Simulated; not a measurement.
Species: chloro(2-methylpropyl)silane, C₄H₁₁ClSi, charge 0, multiplicity 1. SMILES: C(C)(C)C[SiH2]Cl
Geometry from a B3LYP-D3(BJ)/def2-TZVP optimisation:
```xyz
17

C     -2.0460     0.6285    -0.4739
C     -1.3294    -0.6487    -0.0352
C     -2.3347    -1.7047     0.4266
C     -0.2901    -0.3764     1.0660
Si     1.1027     0.7992     0.6489
Cl     1.9803     0.2274    -1.1454
H     -2.7965     0.4098    -1.2354
H     -1.3550     1.3612    -0.8940
H     -2.5560     1.0976     0.3723
H     -0.7955    -1.0493    -0.9025
H     -1.8327    -2.6310     0.7130
H     -2.8996    -1.3487     1.2926
H     -3.0496    -1.9394    -0.3649
H     -0.7907     0.0262     1.9566
H      0.1699    -1.3190     1.3798
H      2.1521     0.7502     1.6894
H      0.6518     2.1959     0.4790
```
Charge 0, spin multiplicity 1.


Quantity: enthalpy of formation at 298 K (from the atomisation energy, B3LYP-D3(BJ)/def2-TZVP harmonic zero-point and thermal terms from the program, and the atoms' enthalpies of formation in the G2/97 table, which holds older values for B and Si; no spin-orbit terms, and no core term in the frozen-core levels), in kcal/mol. Correlated levels leave the core frozen unless marked. UHF or UKS for open shells. No spin-orbit coupling. No relativistic terms. The coupled-cluster limit lacks core correlation, which all-electron functionals hold. CBS marks a two-point X^-3 extrapolation of the correlation energy; Hartree-Fock from the larger set.

```tsv
level	program	enthalpy of formation at 298 K (kcal/mol)
HF/aug-cc-pV(Q+d)Z	unnamed code	295.1
PBE/def2-TZVPD	unnamed code	-70.0
```

Q: Estimate the value at CCSD(T)/CBS(cc-pV(T+d)Z,cc-pV(Q+d)Z) as computed with an electronic-structure code.

A: -65.1 kcal/mol
